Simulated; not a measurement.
Input file for the program: R-wB97X-V/def2-TZVPPD on HCl (SMILES Cl) with ghost functions, monomers drawn apart or pushed together. Files ending in .json are basis or fitting sets from the Basis Set Exchange.

Input:
```yaml
crystal:
  periodic: [false, false, false]
  atoms:
    - {symbol: Cl, position_ang: [0.64702077, 0.01882725, 5.56939417]}
    - {symbol: H, position_ang: [0.27397097, 0.20415997, 4.35053457]}
basis:
  gaussian:
    orbitals: def2-TZVPPD.json
    ghost_atoms:
      - {symbol: Cl, position_ang: [-0.16304302, 0.37938654, -0.10163354]}
      - {symbol: H, position_ang: [0.96354067, -0.22873307, -0.19614664]}
hamiltonian:
  xc: {name: wB97X-V}
scf: {lower_state_search: off}
```

Output:

```
WARN dft: RAYON_NUM_THREADS=1 ignored (pool sized by the plan → 1); use --threads N
Functional definition: wB97X-V
these checks for a lower state are left out or cut short: stability, starts, cluster_reference, orbital_swaps, neighbouring_geometries, increment
integrals: 0.06 GiB planned
761 factors; their error is unknown
integrals: 0.09 GiB planned
161 factors; integrals over basis functions are off by at most 7.0e-5 eV
mean field: 0.44 GiB planned
mean field evaluation 1: about -12537.3066 eV, gradient 1.0e1 eV
mean field evaluation 2: about -12537.5463 eV, gradient 6.8e0 eV
mean field evaluation 4: about -12537.6250 eV, gradient 1.7e-1 eV
mean field evaluation 8: about -12537.6475 eV, gradient 2.4e-2 eV
mean field evaluation 16: about -12537.6475 eV, gradient 2.4e-6 eV
mean field -12537.64746931 eV, -460.7500461743 hartree, gradient 2.4e-6 eV, S^2 0.000000; 0 other end points of the search recorded, 0 dependent functions left out
reference -12537.64746709 eV, -460.7500460928 hartree; 9, 9 occupied and 127, 127 virtual orbitals, 761 factors
Total energy: -12537.64746709 eV, -460.7500460928 hartree
Checks for a lower state left out: stability, starts, cluster_reference, orbital_swaps, neighbouring_geometries, increment
```

Self-consistency was reached.

Cost: about 2.4 core-seconds (a rough figure).
